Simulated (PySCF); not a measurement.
Which level of theory gave which numbers?

C5H9F.
Structure used (PBE0-D3(BJ)/def2-SVP), in Å, numbered top down from 1:
```xyz
15
C5H9F angstrom
C     -0.833    1.504   -1.177
C     -0.437    0.400   -0.197
C     -1.597   -0.566    0.045
C      0.777   -0.336   -0.687
C      1.936   -0.379   -0.040
F      2.995   -1.039   -0.509
H     -0.014    2.225   -1.318
H     -1.081    1.081   -2.164
H     -1.718    2.053   -0.818
H     -0.180    0.874    0.767
H     -1.329   -1.334    0.786
H     -1.877   -1.083   -0.887
H     -2.487   -0.030    0.410
H      0.701   -0.871   -1.641
H      2.136    0.113    0.918
```

The closed-shell ground state was solved 5 times with PySCF (density fitting, gas phase), always with PBE0, in these basis sets: 6-311+G(2d,p), 6-31G, STO-3G, def2-SVP and def2-TZVP.

```csv
row,total energy (Eh),HOMO (eV),LUMO (eV),dipole (D)
P,-295.5192,-7.21,0.33,1.75
Q,-295.5445,-7.17,0.51,1.66
R,-291.6684,-4.40,4.02,0.63
S,-295.2138,-7.10,0.73,1.58
T,-295.3576,-7.00,0.91,1.88
```

Which basis belongs to which row?

P = 6-311+G(2d,p), Q = def2-TZVP, R = STO-3G, S = def2-SVP, T = 6-31G. From the lowest total energy up: def2-TZVP (240 functions) 0 eV; 6-311+G(2d,p) (216 functions) +0.69 eV; 6-31G (72 functions) +5.09 eV; def2-SVP (129 functions) +9.00 eV; STO-3G (39 functions) +105.47 eV.

One conformer stands for the species.

Wall-clock times with 15 atoms in the input: PBE0/STO-3G NMR shielding, 3 s; PBE0/6-31G NMR shielding, 5.9 s; PBE0/def2-SVP NMR shielding, 11 s; PBE0/6-311+G(2d,p) NMR shielding, 25 s; PBE0/def2-TZVP NMR shielding, 30 s. They ran on one thread (processor not recorded). Each time covers all that its run computed.
